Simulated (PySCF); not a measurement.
These 8 structures share the formula C5H8O. Computed with PySCF 2.14.0, PBE0-D3(BJ)/def2-SVP geometry optimisation, gas phase. One conformer each; no zero-point energy, no entropy. No frequencies were run at this level. Point groups hold within 0.08 Å.

Question: Order them by energy at this level, lowest first, and give relative energies in kcal/mol.
A. `[CH2:1]=[C:2]=[CH:3][CH2:4][O:5][CH3:6]` with C2–C3–C4–O5 131°, C3–C4–O5–C6 177°
B. `[CH3:1]/[CH:2]=[C:3]1\[CH2:4][C@H:5]1[OH:6]` with C4–C5–O6–H 61°
C. `[CH2:1]=[CH:2]/[CH:3]=[CH:4]\[CH2:5][OH:6]` with C1–C2–C3–C4 178°, C3–C4–C5–O6 128°, C4–C5–O6–H -57°
D. `[CH:1]#[C:2][C:3]([CH3:4])([CH3:5])[OH:6]` with C2–C3–O6–H 56°
E. `[CH2:1]=[CH:2][C:3](=[O:4])[CH2:5][CH3:6]` with C1–C2–C3–O4 178°, C2–C3–C5–C6 179°
F. `[CH3:1][C@@H:2]1[CH2:3][CH2:4][C:5]1=[O:6]` with C1–C2–C3–C4 -135°, C2–C3–C4–C5 14°, C3–C4–C5–O6 158°, C1–C2–C5–C4 139°
G. `[CH2:1]=[C:2]([CH:3]=[O:4])[CH2:5][CH3:6]` with C1–C2–C3–O4 -179°, C1–C2–C5–C6 -107°
H. `[CH3:1]/[CH:2]=[CH:3]/[C:4]([CH3:5])=[O:6]` with C2–C3–C4–C5 0°

Answer: H (0.0), F (0.8), E (3.9), G (5.5), C (24.0), B (34.7), D (37.7), A (45.8).

As drawn, the lowest has a C=O bond, which the highest lacks; the highest has cumulated double bonds, which the lowest lacks. Neighbours under 2.5 kcal/mol apart (C/C=C/C(C)=O and C[C@@H]1CCC1=O; C=CC(=O)CC and C=C(C=O)CC) can change places with a better method, another conformer or zero-point energy.

```csv
SMILES,E (Eh),E rel (kcal/mol),dipole (D),point group,"A, B, C (MHz)"
C/C=C/C(C)=O,-270.04586,0.0,3.75,near Cs,"8408, 1915, 1591"
C[C@@H]1CCC1=O,-270.04463,0.8,2.72,C1,"4759, 3951, 2364"
C=CC(=O)CC,-270.03964,3.9,2.97,near Cs,"6640, 2474, 1844"
C=C(C=O)CC,-270.03703,5.5,2.68,C1,"4080, 3529, 2111"
C=C/C=C\CO,-270.00760,24.0,1.48,C1,"11358, 1542, 1437"
C/C=C1\C[C@H]1O,-269.99058,34.7,1.83,C1,"8650, 2039, 1808"
C#CC(C)(C)O,-269.98585,37.7,1.30,–,"4829, 2771, 2703"
C=C=CCOC,-269.97285,45.8,1.27,C1,"17011, 1385, 1362"
```

How do the relative energies change in single points at PBE0/pcSseg-1 (no added dispersion term) on the same geometries?

```csv
SMILES,PBE0-D3(BJ)/def2-SVP (kcal/mol),PBE0/pcSseg-1 (kcal/mol),shift
C/C=C/C(C)=O,0.0,0.0,0.0
C[C@@H]1CCC1=O,0.8,2.7,+1.9
C=CC(=O)CC,3.9,4.2,+0.3
C=C(C=O)CC,5.5,6.1,+0.6
C=C/C=C\CO,24.0,23.9,-0.1
C/C=C1\C[C@H]1O,34.7,36.5,+1.8
C#CC(C)(C)O,37.7,36.7,-1.0
C=C=CCOC,45.8,45.6,-0.2
```

Each column counts from its own lowest isomer. The order is unchanged; the largest shift is 1.9 kcal/mol.

As an exercise, what shares would exp(−E/RT) give at 500 K from these electronic energies alone (no entropy, no degeneracies)?

RT = 0.994 kcal/mol: C/C=C/C(C)=O 67.3 %, C[C@@H]1CCC1=O 31.1 %, C=CC(=O)CC 1.3 %, C=C(C=O)CC 0.3 %, C=C/C=C\CO under 0.1 %, C/C=C1\C[C@H]1O under 0.1 %, C#CC(C)(C)O under 0.1 %, C=C=CCOC under 0.1 %.

Wall time of the runs with 14 atoms in the input: PBE0/pcSseg-1 NMR shielding (8 runs), 9.3 to 19 s each; PBE0-D3(BJ)/def2-SVP geometry optimisation (8 runs), 26 to 68 s each. They ran on one thread of Arm Neoverse V1 or Arm Neoverse V2 (where recorded). The times give a sense of scale, and aren't a controlled comparison. Some hosts were shared with other jobs, which can slow a run.
